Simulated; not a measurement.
Nudged elastic band run: C2H5N

Input:

```yaml
crystal:
  periodic: [false, false, false]
  atoms:
    - { symbol: C, position_ang: [-0.717638, 0.757313, -0.790045] }
    - { symbol: "N", position_ang: [0.45055, 0.315881, -0.563418] }
    - { symbol: C, position_ang: [0.628759, -0.570996, 0.568363] }
    - { symbol: H, position_ang: [-1.599407, 0.499045, -0.168653] }
    - { symbol: H, position_ang: [-0.8807, 1.43038, -1.640749] }
    - { symbol: H, position_ang: [-0.304493, -0.773587, 1.131163] }
    - { symbol: H, position_ang: [1.049218, -1.524056, 0.212601] }
    - { symbol: H, position_ang: [1.373722, -0.133989, 1.250737] }
basis:
  gaussian: { orbitals: def2-TZVP }
hamiltonian:
  xc: pbe
  dispersion: d4
neb:
  order_check: false
  images: 5
  f_tol: 0.05
  max_iterations: 60
  final_atoms:
    - { symbol: C, position_ang: [-1.31374943, 0.83528948, -0.71105832] }
    - { symbol: "N", position_ang: [-0.07186197, 0.44969456, -0.57835013] }
    - { symbol: C, position_ang: [0.55194286, -0.44126, 0.41933579] }
    - { symbol: H, position_ang: [-1.87879247, 0.3422881, 0.12183618] }
    - { symbol: H, position_ang: [0.59952476, 0.80841041, -1.26476716] }
    - { symbol: H, position_ang: [-0.22778401, -0.77516291, 1.11397952] }
    - { symbol: H, position_ang: [1.00427997, -1.31379911, -0.07554693] }
    - { symbol: H, position_ang: [1.33645129, 0.09453047, 0.97457004] }
  initial_path:
    images:
      - { positions_ang: [[-0.717638, 0.757313, -0.790045], [0.45055, 0.315881, -0.563418], [0.628759, -0.570996, 0.568363], [-1.599407, 0.499045, -0.168653], [-0.8807, 1.43038, -1.640749], [-0.304493, -0.773587, 1.131163], [1.049218, -1.524056, 0.212601], [1.373722, -0.133989, 1.250737]] }
      - { positions_ang: [[-0.80603352, 0.69450486, -0.8045715], [0.3596132, 0.40377326, -0.49835348], [0.6168355, -0.52386685, 0.56868431], [-1.65181487, 0.276954, -0.30697222], [-0.64043189, 1.46116564, -1.50308777], [-0.21608727, -0.65965544, 1.24104885], [0.88194351, -1.49132749, 0.18275113], [1.45598634, -0.16155699, 1.12049967]] }
      - { positions_ang: [[-0.89442904, 0.63169672, -0.81909799], [0.2686764, 0.49166552, -0.43328897], [0.60491201, -0.4767377, 0.56900561], [-1.70422274, 0.05486301, -0.44529143], [-0.40016379, 1.49195129, -1.36542653], [-0.12768153, -0.54572387, 1.35093471], [0.71466903, -1.45859898, 0.15290126], [1.53825067, -0.18912499, 0.99026234]] }
      - { positions_ang: [[-0.98282456, 0.56888859, -0.83362449], [0.1777396, 0.57955778, -0.36822445], [0.59298851, -0.42960855, 0.56932692], [-1.75663061, -0.16722799, -0.58361065], [-0.15989568, 1.52273693, -1.2277653], [-0.0392758, -0.43179231, 1.46082056], [0.54739454, -1.42587047, 0.12305139], [1.62051501, -0.21669298, 0.86002501]] }
      - { positions_ang: [[-1.09313285, 0.65768888, -0.7927691], [0.09453907, 0.53627004, -0.43826634], [0.57930663, -0.43349237, 0.51932988], [-1.79735123, 0.00261071, -0.3484617], [0.09324447, 1.28462809, -1.24009925], [-0.10211187, -0.54624917, 1.34520688], [0.69968968, -1.38851335, 0.05685195], [1.5258271, -0.11295183, 0.89820669]] }
      - { positions_ang: [[-1.20344114, 0.74648918, -0.75191371], [0.01133855, 0.4929823, -0.50830824], [0.56562474, -0.43737619, 0.46933283], [-1.83807185, 0.17244941, -0.11331276], [0.34638461, 1.04651925, -1.2524332], [-0.16494794, -0.66070604, 1.2295932], [0.85198483, -1.35115623, -0.00934749], [1.43113919, -0.00921068, 0.93638836]] }
      - { positions_ang: [[-1.31374943, 0.83528948, -0.71105832], [-0.07186197, 0.44969456, -0.57835013], [0.55194286, -0.44126, 0.41933579], [-1.87879247, 0.3422881, 0.12183618], [0.59952476, 0.80841041, -1.26476716], [-0.22778401, -0.77516291, 1.11397952], [1.00427997, -1.31379911, -0.07554693], [1.33645129, 0.09453047, 0.97457004]] }
```

Command:

```bash
$ dft run input.yaml --threads 2 --pin off --max-ram 3072MiB --backend cpu --events-out ev --progress --plain --runs-dir out
```

Output, in part (warnings, iteration lines, the closing report on the highest movable image, with atoms numbered from 0):

```
NEB end point (image 0): max|allowed force component| = 1.262e-2 eV/Å (the criterion of neb.relax_end_points is 1.000e-2)
NEB end point (image 6): max|allowed force component| = 2.304e-3 eV/Å (the criterion of neb.relax_end_points is 1.000e-2)
NEB iter   1: max|band force component| = 4.128e0 eV/Å  barrier→ = 3.5856 eV  barrier← = 2.0099 eV  Δτ_max = 0.1991 Å  (196 SCF iters)
NEB iter   2: max|band force component| = 2.020e0 eV/Å  barrier→ = 3.1046 eV  barrier← = 1.5289 eV  Δτ_max = 0.1916 Å  (156 SCF iters)
NEB iter   3: max|band force component| = 2.058e0 eV/Å  barrier→ = 3.1672 eV  barrier← = 1.5914 eV  Δτ_max = 0.1004 Å  (156 SCF iters)
NEB iter   4: max|band force component| = 1.101e0 eV/Å  barrier→ = 3.1551 eV  barrier← = 1.5794 eV  Δτ_max = 0.0997 Å  (151 SCF iters)
NEB iter   5: max|band force component| = 6.465e-1 eV/Å  barrier→ = 3.2367 eV  barrier← = 1.6609 eV  Δτ_max = 0.1005 Å  (148 SCF iters)
NEB iter   6: max|band force component| = 1.195e0 eV/Å  barrier→ = 3.1892 eV  barrier← = 1.6135 eV  Δτ_max = 0.0500 Å  (149 SCF iters)
NEB iter   7: max|band force component| = 8.147e-1 eV/Å  barrier→ = 3.1628 eV  barrier← = 1.5871 eV  Δτ_max = 0.0500 Å  (153 SCF iters)
NEB iter   8: max|band force component| = 5.703e-1 eV/Å  barrier→ = 3.1591 eV  barrier← = 1.5834 eV  Δτ_max = 0.0990 Å  (152 SCF iters)
NEB iter   9: max|band force component| = 1.848e0 eV/Å  barrier→ = 3.0845 eV  barrier← = 1.5088 eV  CI = image 4  Δτ_max = 0.0996 Å  (152 SCF iters)
NEB iter  10: max|band force component| = 1.529e0 eV/Å  barrier→ = 3.2308 eV  barrier← = 1.6550 eV  CI = image 4  Δτ_max = 0.1239 Å  (148 SCF iters)
NEB iter  11: max|band force component| = 1.355e0 eV/Å  barrier→ = 3.4335 eV  barrier← = 1.8578 eV  CI = image 4  Δτ_max = 0.0889 Å  (150 SCF iters)
NEB iter  12: max|band force component| = 9.504e-1 eV/Å  barrier→ = 3.3562 eV  barrier← = 1.7804 eV  CI = image 4  Δτ_max = 0.0347 Å  (150 SCF iters)
NEB iter  13: max|band force component| = 2.226e-1 eV/Å  barrier→ = 3.3520 eV  barrier← = 1.7763 eV  CI = image 4  Δτ_max = 0.0076 Å  (152 SCF iters)
NEB iter  14: max|band force component| = 1.017e-1 eV/Å  barrier→ = 3.3517 eV  barrier← = 1.7760 eV  CI = image 4  Δτ_max = 0.0071 Å  (157 SCF iters)
NEB iter  15: max|band force component| = 4.590e-2 eV/Å  barrier→ = 3.3515 eV  barrier← = 1.7758 eV  CI = image 4  Δτ_max = 0.0000 Å  (402 SCF iters)
Total energy: -3637.99662248 eV, -133.6939099533 hartree
Atom 0 at    -1.101197     0.777232    -0.763827 Å, force     0.018836    -0.002379     0.001201 eV/Å
Atom 1 at     0.137907     0.433503    -0.504579 Å, force    -0.028986     0.003782     0.001246 eV/Å
Atom 2 at     0.634010    -0.488199     0.526607 Å, force     0.008387    -0.003180     0.003962 eV/Å
Atom 3 at    -1.917944     0.343496    -0.124142 Å, force    -0.008526     0.000612     0.000005 eV/Å
Atom 4 at    -0.014789     1.090789    -1.484852 Å, force     0.010361    -0.006157     0.004743 eV/Å
Atom 5 at    -0.228869    -0.831382     1.126136 Å, force     0.000305     0.001604    -0.002305 eV/Å
Atom 6 at     1.127739    -1.349010     0.054685 Å, force    -0.000581     0.002464    -0.004827 eV/Å
Atom 7 at     1.363154     0.023561     1.169970 Å, force     0.000205     0.003254    -0.004024 eV/Å
Dipole moment:     0.254357    -0.282020     0.255046 e Å
```

The forces met the threshold. Neighbouring images differ by up to 1.5 eV, so the band resolves the path poorly. A vibrational analysis at the climbing image gives one clearly imaginary mode, 1875i cm⁻¹: a first-order saddle point. The orbitals stay closed-shell, which can raise the energy where a bond breaks towards radicals; this wasn't checked here.

Final band (atoms are numbered from 1 in the order of the input):

```json
{"image": "0", "path coordinate (Å)": "0.00", "energy (eV)": "0.00", "C1–H5 (Å)": "1.10", "N2–H5 (Å)": "2.04"}
{"image": "1", "path coordinate (Å)": "0.32", "energy (eV)": "0.15", "C1–H5 (Å)": "1.09", "N2–H5 (Å)": "1.92"}
{"image": "2", "path coordinate (Å)": "0.64", "energy (eV)": "0.93", "C1–H5 (Å)": "1.09", "N2–H5 (Å)": "1.70"}
{"image": "3", "path coordinate (Å)": "0.97", "energy (eV)": "2.40", "C1–H5 (Å)": "1.16", "N2–H5 (Å)": "1.44"}
{"image": "4", "path coordinate (Å)": "1.29", "energy (eV)": "3.35", "C1–H5 (Å)": "1.34", "N2–H5 (Å)": "1.19"}
{"image": "5", "path coordinate (Å)": "1.73", "energy (eV)": "2.22", "C1–H5 (Å)": "1.70", "N2–H5 (Å)": "1.03"}
{"image": "6", "path coordinate (Å)": "2.17", "energy (eV)": "1.58", "C1–H5 (Å)": "1.99", "N2–H5 (Å)": "1.02"}
```

Time of the run: 63 s on 2 threads of AMD EPYC 7R13 Processor (Zen 3), on a shared host, peak memory 0.19 GiB.
